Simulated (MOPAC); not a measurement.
MOPAC input (PM6):

```
PM6 FORCE THERMO(298,298) PRECISE LET CHARGE=-1 GEO-OK AUX(PRECISION=9) THREADS=1
H2N

N    -0.00324209 1    0.10194267 1    0.08689509 1
H     0.79509305 1   -0.35616952 1   -0.30903460 1
H    -0.77135022 1   -0.39039265 1   -0.32732875 1
```

From the last part of the output:

```
     H    3   4.358542   0.879521   4.651602

          HEAT OF FORMATION =      43.157018 KCALS/MOLE

          ZERO POINT ENERGY      10.559 KCAL/MOL

           NORMAL COORDINATE ANALYSIS (Total motion = 1 Angstrom)

   Root No.       1         2         3

                 1 A1      1 B2      2 A1

                1644.7    2829.5    2911.9

           1   -0.0349   -0.0417   -0.0223
           2   -0.0438    0.0332   -0.0279
           3    0.0000   -0.0000    0.0000
           4    0.0335    0.4734    0.4779
           5    0.4708    0.0000   -0.0635
           6   -0.0000   -0.0000    0.0000
           7    0.4515    0.1055   -0.1684
           8    0.1376   -0.4615    0.4518
           9   -0.0000    0.0000   -0.0000

           MASS-WEIGHTED COORDINATE ANALYSIS (NORMAL COORDINATES)

   Root No.       1         2         3

                 1 A1      1 B2      2 A1

                1644.7    2829.5    2911.9

           1   -0.1860   -0.2224   -0.1195
           2   -0.2333    0.1773   -0.1499
           3    0.0000   -0.0000    0.0000
           4    0.0479    0.6779    0.6879
           5    0.6732    0.0000   -0.0915
           6   -0.0000   -0.0000    0.0000
           7    0.6456    0.1510   -0.2424
           8    0.1967   -0.6609    0.6503
           9   -0.0000    0.0000   -0.0000

          DESCRIPTION OF VIBRATIONS

 VIBRATION          1    1A1         ATOM PAIR     ENERGY CONTRIBUTION    RADIAL
 FREQUENCY          1644.69         N 1 -- H 3         +50.0% ( 55.0%)      6.2%
 TRANSITION DIPOLE   0.1929         N 1 -- H 2         +50.0% ( 55.0%)      6.2%
 TRAVEL (Ang.)       0.2783
 REDUCED MASS        0.5293
 EFFECTIVE MASS      1.6341
 FORCE CONSTANT      0.8435

 VIBRATION          2    1B2         ATOM PAIR     ENERGY CONTRIBUTION    RADIAL
 FREQUENCY          2829.50         N 1 -- H 3         +50.0% ( 72.3%)     96.3%
 TRANSITION DIPOLE   0.2196         N 1 -- H 2         +50.0% ( 72.3%)     96.3%
 TRAVEL (Ang.)       0.2146
 REDUCED MASS        0.5173
 EFFECTIVE MASS      1.5017
 FORCE CONSTANT      2.4403

 VIBRATION          3    2A1         ATOM PAIR     ENERGY CONTRIBUTION    RADIAL
 FREQUENCY          2911.92         N 1 -- H 2         +50.0% ( 68.9%)     99.5%
 TRANSITION DIPOLE   0.1559         N 1 -- H 3         +50.0% ( 68.9%)     99.5%
 TRAVEL (Ang.)       0.2182
 REDUCED MASS        0.4865
 EFFECTIVE MASS      1.2280
 FORCE CONSTANT      2.4305

      SYMMETRY NUMBER FOR POINT-GROUP C2v =  2

          SYSTEM IS A GROUND STATE

 H2N

          MOLECULE IS NOT LINEAR

          THERE ARE  3 GENUINE VIBRATIONS IN THIS SYSTEM
          THIS THERMODYNAMICS CALCULATION IS LIMITED TO
          MOLECULES WHICH HAVE NO INTERNAL ROTATIONS

                    CALCULATED THERMODYNAMIC PROPERTIES
                                          *
   TEMP. (K)   PARTITION FUNCTION   H.O.F.    ENTHALPY  HEAT CAPACITY ENTROPY
                                   KCAL/MOL   CAL/MOLE    CAL/K/MOL  CAL/K/MOL

 298.00  VIB.     0.1000D+01                     1.6903     0.0454     0.0064
         ROT.     0.4884D+02                   888.2803     2.9808    10.7081
         INT.     0.4886D+02                   889.9706     3.0262    10.7145
         TRA.     0.6200D+26                  1480.4672     4.9680    34.2574
         TOT.                       43.157    2370.4378     7.9942    44.9719

   *: NOTE: HEATS OF FORMATION ARE RELATIVE TO THE
            ELEMENTS IN THEIR STANDARD STATE AT 298K
              (=  Standard Enthalpy of Formation).

            Hvib:  Zero-point energy is not included.
                   frequencies of less than zero cm-1 are not included.
            Hrot = (3/2)RT
            Htra = (3/2)RT + pV = (5/2)RT

            Heat capacity is Cp, not Cv

          For more information, see: HTTP://OpenMOPAC.net/Manual/thermochemistry.html

           FORCE CONSTANT IN CARTESIAN COORDINATES (Millidynes/A)

    ATOM   CHEMICAL       X               Y               Z
   NUMBER   SYMBOL  FORCE CONSTANT  FORCE CONSTANT  FORCE CONSTANT

      1       N        5.040326        4.865233       -0.001898
      2       H        4.571566        0.770312       -0.000919
      3       H        1.074208        4.267670       -0.000919

 **********************
 *                    *
 * JOB ENDED NORMALLY *
 *                    *
 **********************

 == MOPAC DONE ==
```

The dipole moment of an ion depends on the origin.
